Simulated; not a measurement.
Reactions of C3H6N2, SMILES `N=CCC=N`.

Gas-phase electronic energies from the program, PBE0-D4/def2-TZVP geometries. CBS: MP2 limit from def2 TZ/QZ plus the TZ coupled-cluster correction, frozen cores. This one scheme is used for every species, atoms too. Functionals use def2-TZVPP. No spin–orbit coupling; open shells (•) take unrestricted orbitals. Spin–orbit coupling would lower the free atoms: a little for C. One conformer a species, not always the lowest.

```
                            reaction  ωB97X-V (kJ/mol)  r2SCAN-D4 (kJ/mol)  HF/CBS(def2) (kJ/mol)
                `N=CCC=N` → `C#CNCN`               120                 117                    121
      `N=CCC=N` → 3 C• + 6 H• + 2 N•              4450                4429                   3068
`N=CCC=N` + CH₃OH → `COCC=N` + `C=N`                58                  61                     58
   `N=CCC=N` + H₂S → `N=CCS` + `C=N`                37                  38                     38
              `N=CCC=N` → `NC1=NCC1`               -14                 -12                     16
```

Give the CCSD(T)/CBS values in the same order. (Estimate.)

The program gave: 118, 4428, 62, 36, 1 kJ/mol.

Largest T1 diagnostic: 0.013, for `N=CCC=N`.

Wall times of runs on species here (3 to 12 atoms): PBE0-D4/def2-TZVPP single point (8 runs), 0.25 to 3.1 s each; CCSD(T)/def2-TZVPP single point (8 runs), 0.3 s to 2.8 min each. They ran on 2 to 4 threads of various Arm Neoverse and Intel Xeon processors (where recorded). Some hosts were shared, and the program was a development build.
